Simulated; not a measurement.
Geometry (Å), basis def2-TZVPD:
```xyz
9

C     -0.24585    -0.34108     1.22838
N     -0.18928     0.50905     0.02328
C      0.24395    -0.21856    -1.14734
H      0.75944    -0.40607     1.70778
H     -0.90845     0.14663     1.96438
H      0.42185     1.33249     0.10014
H      1.23257    -0.71731    -1.04486
H      0.30622     0.45653    -2.02146
H     -0.47527    -1.01779    -1.35516
```

Output of a run of the program:

```
WARN dft: RAYON_NUM_THREADS=4 ignored (pool sized by the plan → 4); use --threads N
Functional definition: PBE
integrals: 0.05 GiB planned
833 factors; their error is unknown
mean field: 0.57 GiB planned
mean field evaluation 1: about -3649.7921 eV, gradient 4.8e1 eV
mean field evaluation 2: about -3605.8405 eV, gradient 1.1e2 eV
mean field evaluation 4: about -3655.9022 eV, gradient 9.9e0 eV
mean field evaluation 8: about -3656.1361 eV, gradient 1.3e-1 eV
mean field evaluation 16: about -3656.1024 eV, gradient 8.2e-3 eV
mean field -3656.10239664 eV, -134.3592848814 hartree, gradient 7.0e-6 eV, S^2 0.000000; 1 other end points of the search recorded, 0 dependent functions left out
the calculation of the forces begins
reference -3656.10244091 eV, -134.3592865084 hartree; 13, 13 occupied and 152, 152 virtual orbitals, 833 factors
Total energy: -3656.10244091 eV, -134.3592865084 hartree
Atom 0 at    -0.245851    -0.341080     1.228376 Å, force     0.042639     0.228172    -0.253102 eV/Å
Atom 1 at    -0.189279     0.509050     0.023280 Å, force    -0.285450    -0.283638     0.162085 eV/Å
Atom 2 at     0.243950    -0.218558    -1.147338 Å, force     0.014520     0.048402     0.010800 eV/Å
Atom 3 at     0.759438    -0.406068     1.707780 Å, force     0.168526    -0.087037     0.105199 eV/Å
Atom 4 at    -0.908446     0.146630     1.964380 Å, force    -0.185146    -0.008797     0.146751 eV/Å
Atom 5 at     0.421853     1.332486     0.100135 Å, force     0.220304     0.272172     0.058209 eV/Å
Atom 6 at     1.232566    -0.717311    -1.044858 Å, force     0.227579    -0.113469     0.033417 eV/Å
Atom 7 at     0.306220     0.456532    -2.021464 Å, force     0.002538     0.165389    -0.205823 eV/Å
Atom 8 at    -0.475273    -1.017790    -1.355159 Å, force    -0.205509    -0.221194    -0.057535 eV/Å
Dipole moment:     0.362875     0.467170    -0.547617 e Å
```

Question: Write an input that produces this run.

Answer: One answer among several that fit: 
Input:
```yaml
crystal:
  periodic: [false, false, false]
  atoms:
    - {symbol: C, position_ang: [-0.24585069, -0.34108038, 1.22837570]}
    - {symbol: N, position_ang: [-0.18927909, 0.50905008, 0.02327978]}
    - {symbol: C, position_ang: [0.24394995, -0.21855779, -1.14733787]}
    - {symbol: H, position_ang: [0.75943835, -0.40606839, 1.70778042]}
    - {symbol: H, position_ang: [-0.90844575, 0.14663035, 1.96438018]}
    - {symbol: H, position_ang: [0.42185334, 1.33248557, 0.10013528]}
    - {symbol: H, position_ang: [1.23256580, -0.71731054, -1.04485805]}
    - {symbol: H, position_ang: [0.30621961, 0.45653183, -2.02146417]}
    - {symbol: H, position_ang: [-0.47527326, -1.01779037, -1.35515913]}
basis:
  gaussian:
    orbitals: def2-TZVPD
hamiltonian:
  xc: {name: PBE}
total_charge: -1
output: {forces: true}
```
